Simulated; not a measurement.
Saddle point of C2H6FO (charge -1), closed shell ([C₂H₅F ([CH3][CH2][F]) + OH]⁻ → [C₂H₆O ([CH3][CH2][OH]) + F]⁻; bonds formed: C2–O4; bonds broken: F1–C2), PBE0-D4/def2-TZVPD structure:

```
10
angstrom
F -0.2873 -1.8240 -1.0744
C -0.3330 -0.4188 0.0342
C 0.8116 0.3022 -0.6006
O -0.6105 1.0441 1.4097
H -1.3418 -0.2061 -0.2659
H -0.1615 -1.0620 0.8771
H 1.0375 1.2103 -0.0407
H 1.6887 -0.3486 -0.6266
H 0.5652 0.5592 -1.6336
H -1.3687 0.7433 1.9209
```

Energies are electronic, without zero-point energy. Barriers and step energies count from the start structure reached by relaxing down the imaginary mode; all methods use the PBE0-D4 structures, on which another method's saddle can fall below an end. Computed with an electronic-structure code (basis: def2-TZVPPD, with def2-QZVPPD for the basis limit); correlated methods freeze the cores. B3LYP uses VWN-RPA correlation. Extrapolation: Hartree–Fock as exp(−7.88 √X), correlation as X^−2.97.

| method | barrier (kJ/mol) | step energy (kJ/mol) |
| --- | --- | --- |
| SPW92 | ? | -65.8 |
| PBE-D4 | 40.2 | -65.0 |
| BLYP-D4 | 35.7 | -60.5 |
| r2SCAN-D4 | 44.4 | -62.2 |
| B97M-V | 54.5 | -59.2 |
| PBE0-D4 | 60.8 | -67.8 |
| B3LYP-D4 | 53.4 | -63.1 |
| r2SCAN0-D4 | 62.4 | -65.2 |
| BHLYP-D4 | 72.4 | -65.3 |
| CAM-B3LYP-D4 | 63.3 | -65.0 |
| wB97X-V | 66.5 | -65.9 |
| wB97M-V | 62.6 | -62.8 |
| B2PLYP | 58.0 | -61.2 |
| PBE-QIDH | 70.0 | -66.7 |
| RPA on PBE | 56.1 | -56.7 |
| HF | ? | -64.1 |
| MP2 | ? | -60.6 |
| CCSD | 75.5 | -62.0 |
| CCSD(T) | 65.2 | -60.6 |

(1) Fill in the withheld barriers. (An estimate is asked for; the value comes from the calculation.)

T1 diagnostic: at most 0.020.

Answers

(1) The calculation gives: MP2 69.8; HF 96.6; SPW92 41.3 kJ/mol. Each is the energy of the saddle less that of the start structure, by the same method.

For comparison, the barrier by CCSD(T) at an estimated basis limit (MP2 extrapolated from triple and quadruple zeta, plus CCSD(T) − MP2 in triple zeta) is 63.6 kJ/mol.

Labels in which every atom is bracketed show which atoms are joined, not bond orders.

For scale, one of the runs: CCSD(T)/def2-TZVPPD, 256 basis functions, launched by `dft run in.yaml --threads 4 --pin off --events-out ev --progress --plain --max-ram 9574MiB`. The run took 87 s on 4 CPU threads of a Oxide Virtual Turin-like (shared host), with 6.2 GiB of host memory at its peak.
